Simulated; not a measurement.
## Reading a saddle point

A first-order saddle point of C2H7Al, singlet, PBE0-D4/def2-TZVP, with one imaginary mode of 683i cm⁻¹:

```xyz
10
angstrom
Al -0.1802 -0.9990 0.7712
H 0.8429 -1.2555 -0.5120
H -1.5546 -1.7384 0.5047
H 0.6648 -0.9011 2.1066
C -0.4092 1.0087 0.0391
C 0.4678 0.4266 -0.8699
H -0.0226 1.6475 0.8233
H -1.4575 1.1059 -0.2145
H 1.5323 0.6197 -0.8120
H 0.1164 0.0856 -1.8364
```

Basis: def2-TZVPP and def2-QZVPP; cores frozen in the correlated methods. Extrapolation: Hartree–Fock as exp(−7.88 √X), correlation as X^−2.97.

(1) Which contacts change along the imaginary mode, and what lies on either side? (A judgement: the text doesn't fix the answer.)

(2) Which side is lower, and how far does the saddle lie above each? (To be estimated.)

The T1 diagnostic stays at or below 0.016. The start structure is not quite a true minimum (one mode of 84i cm⁻¹).

## Answers

(1) Computed: The step is C₂H₄ (C=C) + AlH₃ → C₂H₇Al ([CH3][CH2][AlH2]), with the molecules in contact on both sides. Shortening one way: Al1–C5, H2–C6; lengthening the same way: Al1–H2.
```json
{"pair": "Al1–C5", "one side (Å)": "2.51", "saddle (Å)": "2.15", "other side (Å)": "1.96"}
{"pair": "H2–C6", "one side (Å)": "2.68", "saddle (Å)": "1.76", "other side (Å)": "1.09"}
{"pair": "Al1–H2", "one side (Å)": "1.60", "saddle (Å)": "1.66", "other side (Å)": "3.20"}
```

(2) By the calculation: The side with Al1–C5, H2–C6 short is lower by 0.884 eV; the saddle lies 1.390 eV above it and 0.505 eV above the other (CCSD(T) at an estimated basis limit (MP2 extrapolated from triple and quadruple zeta, plus CCSD(T) − MP2 in triple zeta); electronic energies).

Labels in which every atom is bracketed show which atoms are joined, not bond orders.

For scale, one of the runs: CCSD(T)/def2-TZVPP, 202 basis functions, launched by `dft run in.yaml --threads 2 --pin off --events-out ev --progress --plain --max-ram 4352MiB`. The run took 43 s on 2 CPU threads of an Arm Neoverse V1 (shared host), with 2.4 GiB of host memory at its peak.
